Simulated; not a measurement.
## Relaxing K₃Li

Theory: DFT PBE, scalar-relativistic, plane waves, PAW. Cutoff 420 eV, Γ-centred k mesh, Gaussian smearing, no spin polarisation in the final step.

K₃Li was placed on the Ni3Sn (D0_19) structure type (P6_3/mmc, No. 194), with Li in place of Sn, K in place of Ni, at a guessed volume.

```xyz
8
Lattice="8.2685 0.0000 0.0000 -4.1343 7.1608 0.0000 0.0000 0.0000 6.6368" Properties=species:S:1:pos:R:3 pbc="T T T"
K     4.1343    4.7691    1.6592
K    -2.0630    5.9649    4.9776
K     2.0713    1.1958    1.6592
K     0.0000    2.3917    4.9776
K     6.1973    1.1958    1.6592
K     2.0630    5.9649    4.9776
Li    0.0000    4.7738    1.6592
Li    4.1343    2.3869    4.9776
```

Cell and atoms relax at zero pressure; the relaxation can't lower the symmetry of the start.

Formation energies are uncorrected and refer to the elements' standard structures at the same level.

(1) Which crystal results?

(2) What are its volume, energy, density and gap?

Results:

(1) It keeps P6_3/mmc (No. 194). The result has the Ni3Sn (D0_19) structure. Conventional cell: a = 8.774 Å, c = 7.024 Å. K is coordinated by 8 K at 4.20–4.58 Å and 4 Li at 4.27–4.39 Å; around Li lie 12 K at 4.27–4.39 Å.

```xyz
8
Lattice="8.7739 0.0000 0.0000 -4.3869 7.5984 0.0000 0.0000 0.0000 7.0239" Properties=species:S:1:pos:R:3 pbc="T T T"
K     4.3869    4.9550    1.7560
K    -2.0977    6.2767    5.2679
K     2.2892    1.3217    1.7560
K     0.0000    2.6434    5.2679
K     6.4846    1.3217    1.7560
K     2.0977    6.2767    5.2679
Li    0.0000    5.0656    1.7560
Li    4.3869    2.5328    5.2679
```

(2) The volume per atom is 58.53 Å³, the density is 0.88 g/cm³ and the energy over the elements is 0.10 eV/atom. The gap on the 6×6×6 mesh is 0 eV (a metal).

The final run used a 6×6×6 mesh on its 8-atom cell and 0.10 eV smearing. The k mesh leaves about 4 meV/atom of noise in metals. A structure relaxed within its symmetry needn't be a true minimum.

Cost: 3 runs of about 3.7 core-minutes in all, on Arm Neoverse V1 (shared hosts).